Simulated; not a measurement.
System: BH, net charge 0, singlet state. SMILES: [BH]
Geometry: optimised at B3LYP-D3(BJ)/def2-TZVP.

Atomisation energy built up term by term with the program (kcal/mol; UHF references for open shells; valence terms freeze the core; atomic spin-orbit terms are left out). CBS(X,Y): correlation extrapolated as X^-3; Hartree-Fock from the larger set (for Q and 5 zeta extrapolated as (X+1)exp(-9√X)).

The Hartree-Fock reference is unstable (checked in the largest basis), which strains HF and MP2. 

```csv
term,basis,kcal/mol
Hartree-Fock,"CBS(cc-pVQZ,cc-pV5Z)",61.77
CCSD correlation,"CBS(cc-pVQZ,cc-pV5Z)",22.45
(T),"CBS(cc-pVQZ,cc-pV5Z)",0.50
CCSDT - CCSD(T),cc-pVDZ,0.03
(Q),cc-pVDZ,0.03
core correlation,cc-pwCVTZ,0.18
scalar relativity (X2C),cc-pVTZ-DK against cc-pVTZ,-0.02
sum: De,,85.0
```

(T) makes 0.6 % of the CCSD(T) atomisation energy; under 5 % is typical of single-reference molecules.
